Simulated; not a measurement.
# BFH2O: molecular dynamics

The plan is to follow the molecule's vibrations and see whether its bonds hold. The start is relaxed first. Runs: 150 steps of 0.25 fs under a Langevin thermostat at 500 K; 40 steps of 2.5 fs at constant energy, with velocities drawn for 500 K. SMILES of the start: OBF.

Program: an electronic-structure code. Level of theory: RKS B3LYP/def2-SVP. These are calculated values, not measurements.

## Step 1: The system as given

Bond lengths: B1–O2 1.410 Å, O2–H3 1.010 Å, B1–H4 1.190 Å, B1–F5 1.320 Å. Angles: B1–O2–H3 109.5°, O2–B1–H4 120.0°, O2–B1–F5 120.0°, H4–B1–F5 120.0°.

As a file:

```xyz
5

B     0.0000    0.0000    0.0000
O     0.0000    0.0000    1.4100
H    -0.9095   -0.2814    1.7471
H     1.0305    0.0000   -0.5950
F    -1.1431    0.0000   -0.6600
```

## Step 2: Relaxing the start

input.yaml

```yaml
crystal:
  periodic: [false, false, false]
  atoms:
    - { symbol: B, position_ang: [0.0, 0.0, 0.0] }
    - { symbol: O, position_ang: [0.0, 0.0, 1.41] }
    - { symbol: H, position_ang: [-0.9095, -0.2814, 1.7471] }
    - { symbol: H, position_ang: [1.0305, 0.0, -0.595] }
    - { symbol: F, position_ang: [-1.1431, 0.0, -0.66] }
basis:
  gaussian: { orbitals: def2-SVP }
hamiltonian:
  xc: b3lyp
relax:
  f_tol: 0.02
  max_steps: 40
```

Command:

```console
$ dft run input.yaml --threads 1 --pin off --max-ram 2048MiB --backend cpu --events-out ev --progress --plain --runs-dir out
```

The program printed (excerpt; [...] marks lines left out):

```text
Warning: RAYON_NUM_THREADS=1 ignored (pool sized by the plan → 1); use --threads N
[...]
Functional definition: B3LYP
[...]
552 factors; integrals over basis functions are off by at most 4.3e-4 eV
[...]
mean field -5471.45169082 eV, -201.0721409544 hartree, gradient 2.4e-5 eV, S^2 0.000000; 0 other end points of the search recorded, 0 dependent functions left out
[...]
reference -5471.45186303 eV, -201.0721472831 hartree; 12, 12 occupied and 40, 40 virtual orbitals, 552 factors
relax step   1: F+E_penalty+E_count = -5471.45169082 eV  Δ(F+E_penalty+E_count) = +0.000e0 eV  max|allowed force component| = 2.438e0 eV/Å  Δτ_max = 0.0000 Å  (21 SCF iters, accepted)
[...]
relax step   5: F+E_penalty+E_count = -5471.61723753 eV  Δ(F+E_penalty+E_count) = -9.888e-4 eV  max|allowed force component| = 8.505e-2 eV/Å  Δτ_max = 0.0093 Å  (24 SCF iters, accepted)
[...]
relax step   6: F+E_penalty+E_count = -5471.61738895 eV  Δ(F+E_penalty+E_count) = -1.514e-4 eV  max|allowed force component| = 3.861e-3 eV/Å  Δτ_max = 0.0020 Å  (21 SCF iters, accepted)
552 factors; integrals over basis functions are off by at most 4.3e-4 eV
mean field -5471.61738895 eV, -201.0782302484 hartree, gradient 8.1e-6 eV, S^2 0.000000; 1 other end points of the search recorded, 0 dependent functions left out
[...]
reference -5471.61755995 eV, -201.0782365327 hartree; 12, 12 occupied and 40, 40 virtual orbitals, 552 factors
Total energy: -5471.61755995 eV, -201.0782365327 hartree
Atom 0 at    -0.003902    -0.023817     0.021433 Å, force    -0.002147    -0.000230     0.000790 eV/Å
Atom 1 at    -0.006150    -0.111776     1.363144 Å, force     0.000845     0.000167     0.003337 eV/Å
Atom 2 at    -0.894774    -0.176309     1.742925 Å, force     0.003043     0.000123    -0.003861 eV/Å
Atom 3 at     1.037384     0.061723    -0.571241 Å, force    -0.000149    -0.000227     0.001733 eV/Å
Atom 4 at    -1.154658    -0.031222    -0.654161 Å, force    -0.001593     0.000167    -0.001999 eV/Å
Dipole moment:    -0.177572    -0.021027     0.200646 e Å
```

Wall time 7.5 s (1 thread of Arm Neoverse V1, shared host); peak memory 0.12 GiB.

Step by step:

```csv
step,energy from step 1 (eV),largest force component (eV/Å)
1,0.0000,2.4383
2,-0.1024,1.7635
3,-0.1571,0.7114
4,-0.1646,0.1651
5,-0.1655,0.0851
6,-0.1657,0.0039
```

Step 1 is the start.

After: Bond lengths: B1–O2 1.345 Å, O2–H3 0.969 Å, B1–H4 1.201 Å, B1–F5 1.334 Å. Angles: B1–O2–H3 113.4°, O2–B1–H4 119.9°, O2–B1–F5 120.2°, H4–B1–F5 119.9°.

## Step 3: Run 1

150 steps of 0.25 fs under a Langevin thermostat at 500 K, from the relaxed start.

input.yaml

```yaml
crystal:
  periodic: [false, false, false]
  atoms:
    - { symbol: B, position_ang: [-0.003902, -0.023817, 0.021433] }
    - { symbol: O, position_ang: [-0.00615, -0.111776, 1.363144] }
    - { symbol: H, position_ang: [-0.894774, -0.176309, 1.742925] }
    - { symbol: H, position_ang: [1.037384, 0.061723, -0.571241] }
    - { symbol: F, position_ang: [-1.154658, -0.031222, -0.654161] }
basis:
  gaussian: { orbitals: def2-SVP }
hamiltonian:
  xc: b3lyp
md:
  timestep: 0.25
  n_steps: 150
  ensemble: nvt_langevin
  temperature: 500.0
  initial_velocities: maxwell_boltzmann
  seed: 294528
  friction: 0.05
```

Command:

```console
$ dft run input.yaml --threads 1 --pin off --max-ram 2048MiB --backend cpu --events-out ev --progress --plain --runs-dir out
```

The program printed (excerpt; [...] marks lines left out):

```text
Warning: RAYON_NUM_THREADS=1 ignored (pool sized by the plan → 1); use --threads N
[...]
[... 1 set-up line as earlier in the session ...]
[...]
552 factors; integrals over basis functions are off by at most 4.3e-4 eV
[...]
mean field -5471.61738756 eV, -201.0782301974 hartree, gradient 2.4e-5 eV, S^2 0.000000; 0 other end points of the search recorded, 0 dependent functions left out
[...]
reference -5471.61755795 eV, -201.0782364590 hartree; 12, 12 occupied and 40, 40 virtual orbitals, 552 factors
md step     0: t =     0.00 fs  T =   400.0 K  F+E_penalty+E_count = -5471.61738756 eV  E_kin = 0.258520 eV  (21 SCF iters)
[...]
md step    19: t =     4.75 fs  T =   225.4 K  F+E_penalty+E_count = -5471.56005526 eV  E_kin = 0.145684 eV  (21 SCF iters)
[...]
md step    38: t =     9.50 fs  T =   178.2 K  F+E_penalty+E_count = -5471.48715296 eV  E_kin = 0.115141 eV  (18 SCF iters)
[...]
md step    57: t =    14.25 fs  T =   360.2 K  F+E_penalty+E_count = -5471.54735760 eV  E_kin = 0.232774 eV  (21 SCF iters)
[...]
md step    74: t =    18.50 fs  T =   667.9 K  F+E_penalty+E_count = -5471.56194690 eV  E_kin = 0.431673 eV  (23 SCF iters)
md step    75: t =    18.75 fs  T =   642.5 K  F+E_penalty+E_count = -5471.55184560 eV  E_kin = 0.415250 eV  (23 SCF iters)
```

## Step 4: The output, continued: dynamics from the start

Output, continued (excerpt; [...] marks lines left out):

```text
md step    76: t =    19.00 fs  T =   611.8 K  F+E_penalty+E_count = -5471.53861357 eV  E_kin = 0.395382 eV  (23 SCF iters)
[...]
md step    94: t =    23.50 fs  T =   414.1 K  F+E_penalty+E_count = -5471.38400339 eV  E_kin = 0.267624 eV  (21 SCF iters)
[...]
md step   112: t =    28.00 fs  T =   681.8 K  F+E_penalty+E_count = -5471.32658182 eV  E_kin = 0.440680 eV  (23 SCF iters)
[...]
md step   130: t =    32.50 fs  T =   588.0 K  F+E_penalty+E_count = -5471.45799495 eV  E_kin = 0.380003 eV  (25 SCF iters)
[...]
md step   148: t =    37.00 fs  T =   579.3 K  F+E_penalty+E_count = -5471.29448706 eV  E_kin = 0.374407 eV  (25 SCF iters)
[...]
md step   149: t =    37.25 fs  T =   538.4 K  F+E_penalty+E_count = -5471.28392892 eV  E_kin = 0.347995 eV  (23 SCF iters)
[...]
md step   150: t =    37.50 fs  T =   493.3 K  F+E_penalty+E_count = -5471.27318463 eV  E_kin = 0.318799 eV  (22 SCF iters)
Total energy: -5471.27335686 eV, -201.0655873022 hartree
Atom 0 at    -0.054967    -0.107587     0.183953 Å, force     2.108400     0.693115     0.341951 eV/Å
Atom 1 at    -0.050209    -0.141799     1.496014 Å, force     0.977088    -0.401767     1.526180 eV/Å
Atom 2 at    -0.679901    -0.018283     2.194947 Å, force    -0.966793     0.032280    -0.075352 eV/Å
Atom 3 at     1.061092    -0.071191    -0.274105 Å, force    -0.131934    -0.384083    -0.501097 eV/Å
Atom 4 at    -1.095269     0.088243    -0.541157 Å, force    -1.986760     0.060455    -1.291682 eV/Å
Dipole moment:    -0.189933     0.001734     0.339277 e Å
```

Wall time 2.3 min (1 thread of Arm Neoverse V1, shared host); peak memory 0.089 GiB.

## Step 5: What the atoms did

The trajectory, every 8 steps (energies from step 0):

```csv
time (fs),T (K),potential energy change (meV/atom)
0.0,400,0.0
2.0,249,17.4
4.0,214,16.0
6.0,314,9.7
8.0,203,22.2
10.0,206,23.3
12.0,230,8.4
14.0,373,12.3
16.0,437,16.1
18.0,631,9.3
20.0,584,32.4
22.0,327,54.1
24.0,409,43.1
26.0,437,48.6
28.0,682,58.2
30.0,917,17.4
32.0,639,26.9
34.0,646,43.5
36.0,713,55.8
37.5,493,68.8
```

time (fs), T (K) and a bar:
```
      0.0        400 ##########
      1.8        238 ###
      3.2        179 
      5.0        248 ###
      6.5        282 #####
      8.2        174 
      9.8        191 #
     11.5        233 ###
     13.0        367 ########
     14.8        406 ##########
     16.2        483 #############
     18.0        631 ####################
     19.5        563 #################
     21.2        356 ########
     22.8        381 #########
     24.5        504 ##############
     26.0        437 ###########
     27.8        707 #######################
     29.2        853 #############################
     31.0        867 ##############################
     32.5        588 ##################
     34.2        638 ####################
     35.8        658 #####################
     37.5        493 ##############
```

## Step 6: Positions and forces

Extended XYZ, with forces in eV/Å:

```xyz
5
time_fs=4.8 T=225 dE=0.0573
B     0.011   -0.040    0.027   -1.454   -0.130    0.093
O    -0.035   -0.114    1.353   -0.006    0.034    1.313
H    -0.895   -0.107    1.820    0.458   -0.021   -0.655
H     1.031   -0.024   -0.527    0.938    0.048   -0.529
F    -1.139   -0.015   -0.655    0.064    0.070   -0.222
5
time_fs=9.5 T=178 dE=0.1302
B    -0.002   -0.045    0.057    1.259   -0.097   -2.108
O    -0.045   -0.105    1.360    0.970   -0.015    1.847
H    -0.873   -0.035    1.833   -0.574   -0.022   -0.052
H     1.122   -0.065   -0.554   -1.358    0.035    0.743
F    -1.129    0.008   -0.640   -0.298    0.099   -0.429
5
time_fs=14.0 T=373 dE=0.0617
B    -0.007   -0.041    0.056   -0.519   -0.092    0.786
O    -0.046   -0.111    1.390   -0.595    0.125    1.041
H    -0.935   -0.038    1.808    0.716   -0.118   -0.531
H     1.016   -0.066   -0.470    1.219   -0.029   -0.705
F    -1.120    0.038   -0.636   -0.821    0.114   -0.591
5
time_fs=18.8 T=643 dE=0.0655
B    -0.005   -0.023    0.075    1.036   -0.675    0.525
O    -0.040   -0.134    1.441    0.451    0.217   -1.587
H    -0.957   -0.137    1.696   -0.885    0.034    0.668
H     1.058   -0.134   -0.512   -0.284    0.259    0.274
F    -1.113    0.076   -0.644   -0.318    0.165    0.119
5
time_fs=23.5 T=414 dE=0.2334
B     0.001   -0.040    0.103    0.795   -0.507   -0.447
O    -0.037   -0.142    1.490   -0.952    0.123   -2.455
H    -1.000   -0.193    1.660    0.325    0.120    0.618
H     1.066   -0.182   -0.574   -0.959    0.329    1.062
F    -1.123    0.106   -0.657    0.790   -0.065    1.221
5
time_fs=28.0 T=682 dE=0.2908
B     0.002   -0.079    0.134   -3.728    0.456    1.762
O    -0.040   -0.145    1.514   -0.518   -0.019   -1.916
H    -0.972   -0.148    1.783    0.025    0.111    0.312
H     0.939   -0.175   -0.415    3.184   -0.285   -1.541
F    -1.125    0.111   -0.638    1.038   -0.263    1.382
5
time_fs=32.8 T=656 dE=0.1700
B    -0.025   -0.099    0.165    0.957    0.555   -0.991
O    -0.046   -0.139    1.502   -0.773   -0.087    1.154
H    -0.858   -0.061    2.073    0.921   -0.090   -1.303
H     1.116   -0.136   -0.412   -1.369   -0.143    0.670
F    -1.112    0.099   -0.598    0.264   -0.234    0.470
5
time_fs=37.5 T=493 dE=0.3442
B    -0.055   -0.108    0.184    2.108    0.693    0.342
O    -0.050   -0.142    1.496    0.977   -0.402    1.526
H    -0.680   -0.018    2.195   -0.967    0.032   -0.075
H     1.061   -0.071   -0.274   -0.132   -0.384   -0.501
F    -1.095    0.088   -0.541   -1.987    0.060   -1.292
```

On run 1: Against a set 500 K the second half averages 589 K with a spread of 157 K. The bonds all hold.

## Step 7: Run 2

40 steps of 2.5 fs at constant energy, with velocities drawn for 500 K, from the relaxed start.

Changes to input.yaml since step 3:

```diff
@@ -13,8 +13,7 @@
 md:
-  timestep: 0.25
-  n_steps: 150
-  ensemble: nvt_langevin
+  timestep: 2.5
+  n_steps: 40
+  ensemble: nve
   temperature: 500.0
   initial_velocities: maxwell_boltzmann
-  seed: 294528
-  friction: 0.05
+  seed: 966967
```

Command:

```console
$ dft run input.yaml --threads 1 --pin off --max-ram 2048MiB --backend cpu --events-out ev --progress --plain --runs-dir out
```

The program printed (excerpt; [...] marks lines left out):

```text
Warning: RAYON_NUM_THREADS=1 ignored (pool sized by the plan → 1); use --threads N
[...]
[... 1 set-up line as earlier in the session ...]
[...]
552 factors; integrals over basis functions are off by at most 4.3e-4 eV
[...]
mean field -5471.61738756 eV, -201.0782301974 hartree, gradient 2.4e-5 eV, S^2 0.000000; 0 other end points of the search recorded, 0 dependent functions left out
[...]
reference -5471.61755795 eV, -201.0782364590 hartree; 12, 12 occupied and 40, 40 virtual orbitals, 552 factors
md step     0: t =     0.00 fs  T =   500.0 K  F+E_penalty+E_count = -5471.61738756 eV  E_kin = 0.193890 eV  conserved = -5471.42349756 eV  (21 SCF iters)
[...]
md step    10: t =    25.00 fs  T =   132.9 K  F+E_penalty+E_count = -5471.49303406 eV  E_kin = 0.051547 eV  conserved = -5471.44148682 eV  (23 SCF iters)
[...]
md step    20: t =    50.00 fs  T =   276.4 K  F+E_penalty+E_count = -5471.26492744 eV  E_kin = 0.107166 eV  conserved = -5471.15776099 eV  (23 SCF iters)
[...]
md step    30: t =    75.00 fs  T =  6229.1 K  F+E_penalty+E_count = -5464.09118283 eV  E_kin = 2.415525 eV  conserved = -5461.67565821 eV  (35 SCF iters)
[...]
md step    39: t =    97.50 fs  T =  5830.4 K  F+E_penalty+E_count = -5463.93617369 eV  E_kin = 2.260919 eV  conserved = -5461.67525450 eV  (35 SCF iters)
[...]
md step    40: t =   100.00 fs  T =  5738.2 K  F+E_penalty+E_count = -5463.90026926 eV  E_kin = 2.225149 eV  conserved = -5461.67512002 eV  (39 SCF iters)
Total energy: -5463.90057678 eV, -200.7946426317 hartree
Atom 0 at     0.009594    -0.049333    -0.044691 Å, force     1.903696     0.505353     1.917433 eV/Å
Atom 1 at     0.533718    -0.077301     1.171138 Å, force    -1.185562    -0.161818    -1.718930 eV/Å
Atom 2 at    -9.464582    -0.568903     4.950130 Å, force     0.011544     0.000619    -0.004899 eV/Å
Atom 3 at     1.048240     0.138103    -0.749389 Å, force    -0.057785    -0.140286    -0.150137 eV/Å
Atom 4 at    -1.162859    -0.028959    -0.615557 Å, force    -0.671893    -0.203869    -0.043467 eV/Å
Dipole moment:    -0.545206    -0.036528     0.012216 e Å
```

Wall time 39 s (1 thread of Arm Neoverse V1, shared host); peak memory 0.089 GiB.

## Step 8: What the atoms did

One step in 2; energies are changes from step 0:

```csv
time (fs),T (K),potential energy change (meV/atom),total energy change (meV/atom)
0.0,500,0.0,0.00
5.0,171,30.9,5.43
10.0,148,31.5,4.18
15.0,172,22.6,-2.86
20.0,224,21.1,-0.30
25.0,133,24.9,-3.60
30.0,215,20.0,-2.15
35.0,334,11.2,-1.72
40.0,226,18.4,-2.90
45.0,200,43.3,20.04
50.0,276,70.5,53.15
55.0,1047,83.9,126.41
60.0,16022,811.3,2015.08
65.0,7911,1380.9,1955.65
70.0,6474,1488.2,1951.51
75.0,6229,1505.2,1949.57
80.0,5950,1527.9,1950.55
85.0,5902,1529.9,1948.90
90.0,5667,1550.5,1951.23
95.0,5822,1536.6,1949.37
100.0,5738,1543.4,1949.68
```

time (fs), T (K) and a bar:
```
      0.0        500 #
      5.0        171 
      7.5        139 
     12.5        236 
     17.5        235 
     22.5        254 
     25.0        133 
     30.0        215 
     35.0        334 
     40.0        226 
     42.5        201 
     47.5        270 
     52.5        504 #
     57.5       2644 #####
     60.0      16022 ##############################
     65.0       7911 ###############
     70.0       6474 ############
     75.0       6229 ############
     77.5       6137 ###########
     82.5       5868 ###########
     87.5       5793 ###########
     92.5       5720 ###########
     95.0       5822 ###########
    100.0       5738 ###########
```

Bonds that form or break, judged by distance (formed within 1.15 times the sum of covalent radii and held on average over 10 fs, broken when stretched by half; pairs already stretched at the start don't count as bonds):

```csv
time (fs),bond,event
60.0,O2–H3,breaks
```

## Step 9: Snapshots as a file

Positions (Å) and forces (eV/Å):

```xyz
5
time_fs=12.5 T=236 dE=0.0963
B     0.017    0.007    0.002    0.343   -1.028    0.690
O    -0.024   -0.118    1.354    1.761    0.415   -0.980
H    -0.906   -0.184    1.667   -1.541   -0.081    0.646
H     1.107   -0.047   -0.563   -0.695    0.381    0.117
F    -1.155   -0.037   -0.632    0.132    0.313   -0.473
5
time_fs=25.0 T=133 dE=0.1244
B     0.011   -0.055    0.033    0.290    1.343   -2.137
O    -0.018   -0.108    1.348   -0.322   -0.335    1.419
H    -0.939   -0.155    1.684    0.590   -0.037   -0.114
H     1.020    0.210   -0.656   -0.521   -0.624    0.845
F    -1.150   -0.026   -0.640   -0.037   -0.347   -0.013
5
time_fs=37.5 T=160 dE=0.1663
B    -0.020   -0.013    0.005    1.726   -0.374    1.300
O     0.004   -0.114    1.378   -1.991   -0.031   -0.211
H    -0.913   -0.198    1.812    1.830    0.211   -1.027
H     1.139    0.023   -0.514   -1.477    0.096    0.182
F    -1.158   -0.032   -0.664   -0.089    0.098   -0.243
5
time_fs=50.0 T=276 dE=0.3525
B    -0.029   -0.006    0.063    1.076   -0.548   -3.172
O     0.006   -0.114    1.373    4.702    0.532   -1.441
H    -0.789   -0.187    1.754   -5.096   -0.434    2.653
H     1.015   -0.024   -0.653   -0.791    0.268    1.059
F    -1.155   -0.034   -0.682    0.109    0.183    0.900
5
time_fs=62.5 T=9988 dE=6.1619
B    -0.017   -0.057    0.002    0.377    0.943    2.061
O     0.088   -0.101    1.345   -1.313   -0.275   -0.896
H    -2.252   -0.219    2.331    1.600    0.057   -0.784
H     1.099    0.209   -0.521   -0.607   -0.458    0.101
F    -1.157   -0.026   -0.661   -0.058   -0.266   -0.482
5
time_fs=75.0 T=6229 dE=7.5262
B    -0.033   -0.015    0.030    0.875   -0.098   -0.736
O     0.255   -0.102    1.261    0.176    0.003    0.944
H    -4.792   -0.342    3.272    0.063    0.003   -0.032
H     1.132    0.059   -0.589   -0.781    0.014    0.223
F    -1.156   -0.035   -0.653   -0.333    0.078   -0.399
5
time_fs=87.5 T=5793 dE=7.6976
B     0.002    0.011    0.029   -0.386   -0.794   -1.460
O     0.412   -0.101    1.236   -0.283    0.282   -0.305
H    -7.145   -0.456    4.119    0.020    0.001   -0.009
H     1.007   -0.030   -0.825   -0.328    0.220    0.684
F    -1.177   -0.040   -0.664    0.978    0.292    1.091
5
time_fs=100.0 T=5738 dE=7.7171
B     0.010   -0.049   -0.045    1.904    0.505    1.917
O     0.534   -0.077    1.171   -1.186   -0.162   -1.719
H    -9.465   -0.569    4.950    0.011    0.001   -0.005
H     1.048    0.138   -0.749   -0.058   -0.140   -0.150
F    -1.163   -0.029   -0.616   -0.672   -0.204   -0.043
```

On run 2: The temperature runs away to 16022 K: the integration has become unstable, and nothing after that is physical.

## Step 10: Results

```
                                 quantity                                      value
                  relaxation of the start                    5 moves, 0.166 eV lower
                            run 1: length                       150 steps of 0.25 fs
  run 1: temperature, first and last step                              400 and 493 K
          run 1: temperature, second half              mean 589 K, from 318 to 934 K
     run 1: potential energy, second half    +42 meV/atom from this run's first step
            run 1: bonds formed or broken                                          0
                            run 2: length                         40 steps of 2.5 fs
  run 2: temperature, first and last step                             500 and 5738 K
          run 2: temperature, second half           mean 5845 K, from 276 to 16022 K
     run 2: potential energy, second half  +1208 meV/atom from this run's first step
run 2: largest change of the total energy                           2015.08 meV/atom
            run 2: bonds formed or broken                                          1
```

In words: Mean temperatures of the second halves: 589 K, none that means anything (unstable run). Bonds changed in run 2 (an artefact of the unstable or too long step). The nuclei move classically, without zero-point motion, which matters most for hydrogen.
